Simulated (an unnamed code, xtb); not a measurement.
## CHF3S: 3 structures ranked

3 gas-phase structures of CHF3S, found in a search over its isomers (lower ones may exist). Each was relaxed with GFN2-xTB; where two conformers were screened, the lower at r2SCAN-D4/def2-SVP is listed:

A. `FC(F)(F)S`, a singlet
B. `FSC(F)F`, a singlet
C. `FC=S(F)F`, a singlet

Estimate their order in r2SCAN-D4/def2-SVP energy at these geometries, lowest first.

Calculated order at r2SCAN-D4/def2-SVP: A (0.0), B (156.3), C (350.2) kJ/mol.

Energies above the lowest of each column, in kJ/mol; the last columns are at B3LYP-D3(BJ)/def2-SVP geometries and were run for some of them only (a dash: not run or not comparable):

```tsv
structure	GFN2-xTB	HF/STO-3G	r2SCAN-D4/def2-SVP	B3LYP-D3(BJ)/def2-SVP	CCSD(T)/def2-SVP + ΔMP2/def2-TZVPP
A	0.0	0.0	0.0	0.0	0.0
B	52.0	116.7	156.3	142.7	118.0
C	144.7	682.0	350.2	–	–
```

Every level run on A puts it lowest or level with the lowest. Some further structures that were screened fall inside this span and aren't listed. Flexible structures stand in one conformer each, not always the lowest. Frequencies (B3LYP-D3(BJ)/def2-SVP) were run for A, B alone. The ΔMP2 step shifts differences by up to 37.4 kJ/mol, which makes them less sure. ΔMP2 is the change of the MP2 energy from the smaller to the larger basis.

Programs: unnamed code, xtb 6.7.1.

Wall-clock times with 6 atoms in the input: unnamed code (14 runs), 0.56 s to 2.2 min each. They ran on one thread of AMD EPYC (Zen 3). The times give a sense of scale. The hosts were shared with other jobs. The unnamed code was a development build.
